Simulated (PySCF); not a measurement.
# One shape, several levels: doublet C3H6O+

Aim: a comparison of 6 runs (UHF/3-21G, U-wB97M-V/6-31G*, UBHLYP/6-31G*, UM06-L/6-31G*, UPBE0/6-31G*, UTPSS/6-31G*) of doublet C3H6O+. The job is set up through a Python script.

The calculation is run with PySCF 2.14.0.

2 further runs of the same task are left out: 2 set aside as unsound or not needed.

### 1 The system as given

C3H6O+ has 10 atoms, charge +1, and is taken as a doublet. SMILES of the parent species: `C1COC1`. The shape is that of a PBE0-D4/def2-TZVP optimisation. That shape belongs to the parent species and isn't relaxed for this state.

Bond lengths: C1–C2 1.532 Å, C2–O3 1.434 Å, C1–C4 1.532 Å, O3–C4 1.434 Å, C1–H5 1.089 Å, C1–H6 1.089 Å, C2–H7 1.095 Å, C2–H8 1.095 Å, C4–H9 1.095 Å, C4–H10 1.095 Å. Some angles: C1–C2–O3 91.9°, C2–C1–C4 84.4°, C2–O3–C4 91.7°, C1–C4–O3 91.9°, C1–C2–H7 115.7°, C1–C2–H8 115.8°, O3–C2–H7 111.7°, O3–C2–H8 111.8°, C2–C1–H5 115.3°, C2–C1–H6 115.5°.

### 2 The energy at UHF/3-21G (run 1)

Contents of calc.py:

```python
from pyscf import gto, scf

mol = gto.M(
    atom='''
C       -0.599130       0.517750      -0.075190
C       -0.419380      -0.997090       0.061270
O        1.008280      -0.871970       0.109830
C        0.930030       0.555770       0.001820
H       -1.025190       0.851830      -1.020120
H       -1.121860       1.003500       0.747450
H       -0.819130      -1.441330       0.978800
H       -0.745780      -1.595590      -0.795340
H        1.348230       1.052830       0.883310
H        1.443940       0.924300      -0.891830
''',
    verbose=3,
    charge=1,
    spin=1,
    max_memory=1860,
    basis='3-21g',
)

mf = scf.UHF(mol)
mf.conv_tol = 1e-10
mf.kernel()
if not mf.converged:
    mf = mf.newton().run(mf.mo_coeff, mf.mo_occ)

energy = mf.e_tot
print('E(%s) = %.9f' % ('HF', energy))
```

On the command line:

```console
OMP_NUM_THREADS=1 python calc.py
```

Standard output:

```text
converged SCF energy = -190.528238277248  <S^2> = 0.76175151  2S+1 = 2.0117172
E(HF) = -190.528238277
```

Run time: 0.91 s. Hardware: 1 thread of Arm Neoverse V1, shared host; peak memory 0.1 GiB.

### 3 A single-point energy at U-wB97M-V/6-31G(d) (spherical functions) (run 2)

Contents of mol.xyz:

```xyz
10

C     -0.599130     0.517750    -0.075190
C     -0.419380    -0.997090     0.061270
O      1.008280    -0.871970     0.109830
C      0.930030     0.555770     0.001820
H     -1.025190     0.851830    -1.020120
H     -1.121860     1.003500     0.747450
H     -0.819130    -1.441330     0.978800
H     -0.745780    -1.595590    -0.795340
H      1.348230     1.052830     0.883310
H      1.443940     0.924300    -0.891830
```

Contents of job.py:

```python
from pyscf import gto, dft

molecule = gto.M(
    atom='mol.xyz',
    basis='6-31g*',
    charge=1,
    max_memory=1860,
    verbose=3,
    spin=1,
)

ks = dft.UKS(molecule)
ks.xc = 'wb97m-v'
ks.grids.level = 5
ks.conv_tol = 1e-10
ks.nlcgrids.level = 1
ks.kernel()
if not ks.converged:
    ks = ks.newton().run(ks.mo_coeff, ks.mo_occ)

energy = ks.e_tot
print(f'total energy: {energy:.8f} hartree')
```

On the command line:

```console
OMP_NUM_THREADS=1 python job.py
```

Standard output:

```text
converged SCF energy = -192.663515257911  <S^2> = 0.75394134  2S+1 = 2.0039375
total energy: -192.66351526 hartree
```

Run time: 2.6 min. Hardware: 1 thread of Arm Neoverse V1, shared host; peak memory 0.44 GiB.

### 4 The energy at UBHLYP/6-31G(d) (spherical functions) (run 3)

Contents of input.py:

```python
from pyscf import gto, dft

mol = gto.Mole()
mol.atom = '''
C       -0.599130       0.517750      -0.075190
C       -0.419380      -0.997090       0.061270
O        1.008280      -0.871970       0.109830
C        0.930030       0.555770       0.001820
H       -1.025190       0.851830      -1.020120
H       -1.121860       1.003500       0.747450
H       -0.819130      -1.441330       0.978800
H       -0.745780      -1.595590      -0.795340
H        1.348230       1.052830       0.883310
H        1.443940       0.924300      -0.891830
'''
mol.basis = '6-31g*'
mol.max_memory = 1860
mol.charge = 1
mol.verbose = 3
mol.spin = 1
mol.build()

calc0 = dft.UKS(mol)
calc0.xc = 'bhandhlyp'
calc0.grids.level = 5
calc0.conv_tol = 1e-10
calc0.kernel()
if not calc0.converged:
    calc0 = calc0.newton().run(calc0.mo_coeff, calc0.mo_occ)

etot = calc0.e_tot
print('E(%s) = %.9f' % ('BHLYP', etot))
```

On the command line:

```console
OMP_NUM_THREADS=1 python input.py
```

Standard output:

```text
WARN: HOMO -0.320406758637026 >= LUMO -0.320406758637025

converged SCF energy = -192.639896370759  <S^2> = 0.75725992  2S+1 = 2.0072468
E(BHLYP) = -192.639896371
```

It took 34 s on 1 thread of Arm Neoverse V1, shared host; peak memory 0.37 GiB.

Runs 4 to 5 aren't shown in full; the table further down has their settings and results.

### 5 A single-point energy at UTPSS/6-31G(d) (spherical functions) (run 6)

Contents of geometry.xyz:

```xyz
10

C     -0.599130     0.517750    -0.075190
C     -0.419380    -0.997090     0.061270
O      1.008280    -0.871970     0.109830
C      0.930030     0.555770     0.001820
H     -1.025190     0.851830    -1.020120
H     -1.121860     1.003500     0.747450
H     -0.819130    -1.441330     0.978800
H     -0.745780    -1.595590    -0.795340
H      1.348230     1.052830     0.883310
H      1.443940     0.924300    -0.891830
```

Contents of calc.py:

```python
from pyscf import gto, dft

mol = gto.M(
    atom='geometry.xyz',
    max_memory=1860,
    basis='6-31g*',
    verbose=4,
    charge=1,
    spin=1,
)

ks = dft.UKS(mol, xc='tpss')
ks.grids.level = 5
ks.conv_tol = 1e-10
ks.kernel()
if not ks.converged:
    ks = ks.newton().run(ks.mo_coeff, ks.mo_occ)

etot = ks.e_tot
print('Final energy', etot)
```

On the command line:

```console
OMP_NUM_THREADS=1 python calc.py
```

Standard output:

```text
PySCF version 2.14.0

[... 60 lines left out ...]
WARN: HOMO -0.318241959809805 >= LUMO -0.318241959809806
[... 50 lines left out ...]
converged SCF energy = -192.798646875693  <S^2> = 0.75303081  2S+1 = 2.0030285
Final energy -192.79864687569315
```

It took 64 s on 1 thread of Arm Neoverse V1, shared host; peak memory 0.43 GiB.

### 6 Overview of the runs

```csv
run,level,integration grid,nlc grid,energy (Eh),HOMO energy (eV),LUMO energy (eV),⟨S²⟩,wall time
1,UHF/3-21G,–,–,-190.528238,-19.49,-5.73,0.762,0.91 s
2,U-wB97M-V/6-31G* (spherical functions),5,1,-192.663515,-17.90,-9.72,0.754,2.6 min
3,UBHLYP/6-31G* (spherical functions),5,–,-192.639896,-17.18,-10.40,0.757,34 s
4,UM06-L/6-31G* (spherical functions),5,–,-192.730015,-14.33,-12.81,0.754,61 s
5,UPBE0/6-31G* (spherical functions),5,–,-192.533891,-15.67,-11.87,0.755,28 s
6,UTPSS/6-31G* (spherical functions),5,–,-192.798647,-14.29,-12.80,0.753,64 s
```

### 7 Results

| quantity | value |
| --- | --- |
| run 6: total energy | -192.79865 Eh |
| run 6: HOMO energy (highest over α and β) | -14.29 eV |
| run 6: LUMO energy (lowest over α and β) | -12.80 eV |
| run 6: ⟨S²⟩ | 0.753 |

Totals of different functionals can't be ranked against each other. All runs together took 5.7 min, the longest 2.6 min.
